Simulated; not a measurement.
# Nudged elastic band run: BFH$_{3}$Si

input.yaml

```yaml
crystal:
  periodic: [false, false, false]
  atoms:
    - { symbol: F, position_ang: [-0.508366, -2.334915, 0.609961] }
    - { symbol: B, position_ang: [0.25939, -1.290262, 0.635492] }
    - { symbol: Si, position_ang: [0.043305, 0.533653, -0.179762] }
    - { symbol: H, position_ang: [-1.196533, 0.85552, -0.9883] }
    - { symbol: H, position_ang: [1.259688, 0.732959, -1.048482] }
    - { symbol: H, position_ang: [0.142516, 1.503035, 0.971101] }
magnetization:
  spin_polarized: true
  initial_magnetization: 1
basis:
  gaussian: { orbitals: def2-SVP }
hamiltonian:
  xc: lda
neb:
  order_check: false
  images: 5
  f_tol: 0.03
  max_iterations: 60
  initial_path: linear
  final_atoms:
    - { symbol: F, position_ang: [-0.04166025, -2.06197889, -0.05922909] }
    - { symbol: B, position_ang: [0.5445057, -0.88203339, 0.05881208] }
    - { symbol: Si, position_ang: [-0.48097709, 0.78158886, -0.05454803] }
    - { symbol: H, position_ang: [-1.96372055, 0.88977007, -0.27367652] }
    - { symbol: H, position_ang: [1.75463717, -0.84545613, 0.24402626] }
    - { symbol: H, position_ang: [0.18721502, 2.11809948, 0.0846253] }
```

Command:

```bash
$ dft run input.yaml --threads 1 --pin off --max-ram 2048MiB --backend cpu --events-out ev --progress --plain --runs-dir out
```

Output, in part (warnings, iteration lines, the closing report on the highest movable image, with atoms numbered from 0):

```
NEB end point (image 0): max|allowed force component| = 2.181e-3 eV/Å (the criterion of neb.relax_end_points is 1.000e-2)
NEB end point (image 6): max|allowed force component| = 1.335e-2 eV/Å (the criterion of neb.relax_end_points is 1.000e-2)
NEB iter   1: max|band force component| = 2.555e0 eV/Å  barrier→ = 1.5170 eV  barrier← = 2.3802 eV  Δτ_max = 0.2000 Å  (198 SCF iters)
NEB iter   2: max|band force component| = 1.222e0 eV/Å  barrier→ = 0.8286 eV  barrier← = 1.6918 eV  Δτ_max = 0.2000 Å  (165 SCF iters)
NEB iter   3: max|band force component| = 1.026e0 eV/Å  barrier→ = 0.4813 eV  barrier← = 1.3445 eV  Δτ_max = 0.1638 Å  (152 SCF iters)
NEB iter   4: max|band force component| = 4.419e-1 eV/Å  barrier→ = 0.4188 eV  barrier← = 1.2821 eV  CI = image 3  Δτ_max = 0.1050 Å  (142 SCF iters)
NEB iter   5: max|band force component| = 3.114e-1 eV/Å  barrier→ = 0.4293 eV  barrier← = 1.2925 eV  CI = image 3  Δτ_max = 0.0840 Å  (145 SCF iters)
NEB iter   6: max|band force component| = 2.404e-1 eV/Å  barrier→ = 0.4245 eV  barrier← = 1.2877 eV  CI = image 3  Δτ_max = 0.0413 Å  (140 SCF iters)
NEB iter   7: max|band force component| = 2.137e-1 eV/Å  barrier→ = 0.4191 eV  barrier← = 1.2823 eV  CI = image 3  Δτ_max = 0.2000 Å  (142 SCF iters)
NEB iter   8: max|band force component| = 5.172e-1 eV/Å  barrier→ = 0.4185 eV  barrier← = 1.2818 eV  CI = image 3  Δτ_max = 0.0994 Å  (137 SCF iters)
NEB iter   9: max|band force component| = 6.088e-1 eV/Å  barrier→ = 0.4185 eV  barrier← = 1.2817 eV  CI = image 3  Δτ_max = 0.0502 Å  (131 SCF iters)
NEB iter  10: max|band force component| = 1.389e-1 eV/Å  barrier→ = 0.4185 eV  barrier← = 1.2817 eV  CI = image 3  Δτ_max = 0.1015 Å  (124 SCF iters)
NEB iter  11: max|band force component| = 6.053e-1 eV/Å  barrier→ = 0.4184 eV  barrier← = 1.2817 eV  CI = image 3  Δτ_max = 0.0495 Å  (119 SCF iters)
NEB iter  12: max|band force component| = 4.509e-2 eV/Å  barrier→ = 0.4184 eV  barrier← = 1.2817 eV  CI = image 3  Δτ_max = 0.0183 Å  (114 SCF iters)
NEB iter  13: max|band force component| = 1.404e-2 eV/Å  barrier→ = 0.4184 eV  barrier← = 1.2817 eV  CI = image 3  Δτ_max = 0.0000 Å  (271 SCF iters)
Total energy: -11255.32143247 eV, -413.6254335125 hartree
Atom 0 at     0.415520    -2.270234    -0.193612 Å, force    -0.000381    -0.001760    -0.001777 eV/Å
Atom 1 at     0.475008    -1.058340     0.314740 Å, force    -0.000238     0.003353     0.001846 eV/Å
Atom 2 at    -0.475264     0.557480     0.222336 Å, force     0.000663    -0.000862     0.000538 eV/Å
Atom 3 at    -1.582010     1.077388    -0.686393 Å, force     0.000403    -0.000370    -0.000074 eV/Å
Atom 4 at     0.938486    -0.002868    -0.554442 Å, force    -0.000198    -0.000384    -0.000173 eV/Å
Atom 5 at     0.228261     1.696565     0.897381 Å, force    -0.000250     0.000024    -0.000360 eV/Å
Dipole moment:    -0.164274     0.290673    -0.062563 e Å
```

It converged. Another band between the same ends (5 images) ends at a top of the same energy, where a vibrational analysis finds 1 clearly imaginary mode.

Final band (atoms are numbered from 1 in the order of the input):

```tsv
image	path coordinate (Å)	energy (kJ/mol)	Si3–H5 (Å)	B2–H5 (Å)
0	0.00	0.0	1.51	2.82
1	0.59	3.9	1.51	2.62
2	1.18	24.0	1.54	2.09
3	1.77	40.4	1.71	1.44
4	2.51	-33.8	2.47	1.23
5	3.26	-69.0	2.70	1.22
6	4.00	-83.3	2.78	1.22
```

Time of the run: 2.2 min on 1 thread of AMD EPYC (Zen 3), with other jobs on the host, peak memory 0.13 GiB.
